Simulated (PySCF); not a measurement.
## The electron affinity along group 16

All values are computed (PySCF 2.14, energy differences of UHF-based or UKS calculations, no spin-orbit coupling). Values in eV. The last column holds reference values (measured affinities from photodetachment; the arrow runs from anion to atom). Unmarked ones compare directly (S terms, centres of terms, or small fine structure); those marked * lie between the lowest fine-structure levels and include a spin-orbit shift.

| element | configurations | SCS-MP2 (valence and next inner shell) | CCSD (valence and next inner shell) | CCSD(T) (valence and next inner shell) | LDA | r2SCAN | CCSD (valence) | reference |
| --- | --- | --- | --- | --- | --- | --- | --- | --- |
| O (def2-TZVPPD, non-relativistic) | [He] 2s2 2p5 → [He] 2s2 2p4 | 1.322 | 1.137 | 1.281 | 2.059 | 1.510 | 1.133 | 1.461 |
| S (def2-TZVPPD, non-relativistic) | [Ne] 3s2 3p5 → [Ne] 3s2 3p4 | 1.878 | 1.813 | 1.890 | 2.396 | 2.120 | 1.816 | 2.077 * |
| Se (def2-TZVPPD, non-relativistic) | [Ar] 3d10 4s2 4p5 → [Ar] 3d10 4s2 4p4 | 1.856 | 1.828 | 1.893 | 2.384 | 2.114 | 1.823 | 2.021 * |
| Te (def2-TZVPPD with the def2 core potential (28 electrons), ECP) | [Kr] 4d10 5s2 5p5 → [Kr] 4d10 5s2 5p4 | 1.819 | 1.805 | 1.869 | 2.314 | 2.027 | 1.798 | 1.971 * |
| Po (def2-TZVPPD with the def2 core potential (60 electrons), ECP) | [Xe] 4f14 5d10 6s2 6p5 → [Xe] 4f14 5d10 6s2 6p4 | 1.700 | 1.683 | 1.755 | 2.223 | 1.874 | 1.668 | n/a |

The highest occupied level of the anion is positive for O⁻ at LDA, r2SCAN; S⁻ at LDA, r2SCAN; Se⁻ at LDA, r2SCAN; Te⁻ at LDA, r2SCAN; Po⁻ at LDA, r2SCAN, so there the basis helps to hold the electron.

For Po a determinant mixes LS terms or the coupling is close to jj, so these rows are model values.

"Valence" correlates the outer s and p shells and, in groups 3 to 12 and the f block, the outer d or f shell, open or full, or the next shell where the ion has no valence electron left; the wider scheme adds the next inner shell.
